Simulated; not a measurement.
in.yaml

```yaml
crystal:
  periodic: [false, false, false]
  atoms:
    - {symbol: S, position_ang: [0.000000, -0.060950, 0.000000]}
    - {symbol: H, position_ang: [0.000000, 0.969478, -1.072628]}
    - {symbol: H, position_ang: [0.000000, 0.969475, 1.072631]}
basis:
  gaussian: {orbitals: cc-pVDZ}
correlation: {method: fic_mrcisd_q, electrons: outside_noble_gas, active_space: {window: {electrons: 2, orbitals: 2}}}
```

```sh
$ dft run in.yaml --threads 1 --pin off --events-out ev --progress --plain --max-ram 2393MiB
```

Log:

```
281 factors; integrals over basis functions are off by at most 9.0e-4 eV
mean field evaluation 1: about -10847.9453 eV, gradient 1.1e1 eV
mean field evaluation 2: about -10847.9457 eV, gradient 1.1e1 eV
mean field evaluation 4: about -10848.5196 eV, gradient 1.1e0 eV
mean field evaluation 8: about -10848.5273 eV, gradient 9.1e-4 eV
mean field -10848.52733167 eV, -398.6760260431 hartree, gradient 8.3e-6 eV, S^2 0.000000; 0 other end points of the search recorded, 0 dependent functions left out
reference -10848.52733167 eV, -398.6760260431 hartree; 9, 9 occupied and 19, 19 virtual orbitals, 281 factors
state -10849.05995188 eV, -398.6955994746 hartree
contracted CI cycle   1: correlation 0.00000000 eV, 0.0000000000 hartree, residual 1.57e1 eV
contracted CI cycle   2: correlation -3.85588796 eV, -0.1417012691 hartree, residual 2.51e0 eV
contracted CI cycle   3: correlation -3.96863148 eV, -0.1458445167 hartree, residual 6.72e-1 eV
contracted CI cycle   4: correlation -3.97705856 eV, -0.1461542064 hartree, residual 1.88e-1 eV
contracted CI cycle   5: correlation -3.97772896 eV, -0.1461788429 hartree, residual 6.19e-2 eV
contracted CI cycle   6: correlation -3.97780822 eV, -0.1461817560 hartree, residual 2.32e-2 eV
contracted CI cycle   7: correlation -3.97781909 eV, -0.1461821552 hartree, residual 8.51e-3 eV
contracted CI cycle   8: correlation -3.97782045 eV, -0.1461822053 hartree, residual 3.20e-3 eV
contracted CI cycle   9: correlation -3.97782064 eV, -0.1461822124 hartree, residual 1.09e-3 eV
state -10849.05995188 eV, -398.6955994746 hartree; corrected -10853.32406734 eV, -398.8523028275 hartree
state -10848.75394795 eV, -398.6843540375 hartree
contracted CI cycle   1: correlation 0.00000000 eV, 0.0000000000 hartree, residual 1.61e1 eV
contracted CI cycle   2: correlation -4.05135228 eV, -0.1488844500 hartree, residual 2.82e0 eV
contracted CI cycle   3: correlation -4.20839593 eV, -0.1546556979 hartree, residual 8.68e-1 eV
contracted CI cycle   4: correlation -4.22352536 eV, -0.1552116942 hartree, residual 2.50e-1 eV
contracted CI cycle   5: correlation -4.22483063 eV, -0.1552596621 hartree, residual 7.67e-2 eV
contracted CI cycle   6: correlation -4.22495918 eV, -0.1552643861 hartree, residual 2.57e-2 eV
contracted CI cycle   7: correlation -4.22497359 eV, -0.1552649155 hartree, residual 7.95e-3 eV
contracted CI cycle   8: correlation -4.22497498 eV, -0.1552649668 hartree, residual 2.52e-3 eV
contracted CI cycle   9: correlation -4.22497511 eV, -0.1552649716 hartree, residual 8.07e-4 eV
state -10848.75394795 eV, -398.6843540375 hartree; corrected -10853.31539958 eV, -398.8519842931 hartree
state -10849.05995188 eV, -398.6955994746 hartree; corrected -10853.32406734 eV, -398.8523028275 hartree
Total energy: -10853.32406734 eV, -398.8523028275 hartree
```

Natural occupations: 1.9635 0.0365.

For the same geometry and basis full CI lies 12.4 meV higher.

Ran on 1 thread of Arm Neoverse V1, shared host: 0.66 s wall, 0.08 GiB peak host memory.
